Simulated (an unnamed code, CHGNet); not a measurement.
**How the volume per atom of trigonal Se moves with the method**

No measured value is used here.

```tsv
level (code)	value (Å³/atom)
CHGNet-r²SCAN (CHGNet)	32.65
PBE (unnamed code)	…
rVV10 (unnamed code)	26.75
HSE06 (unnamed code)	33.26
```

Problem. Some entries are withheld; supply them.

Solution. 
- PBE (unnamed code), value (Å³/atom): 29.85

PBE, HSE06: the cell comes from a level without a dispersion term, which matters for the spacing of layers, chains or molecules. Cutoffs and k meshes differ between the levels. The unnamed code's density-functional and Hartree–Fock values are scalar-relativistic unless marked +SOC, with PAW data made under PBE.

Machine-learned potentials (CHGNet-r²SCAN) are trained on DFT data, which may include these solids.
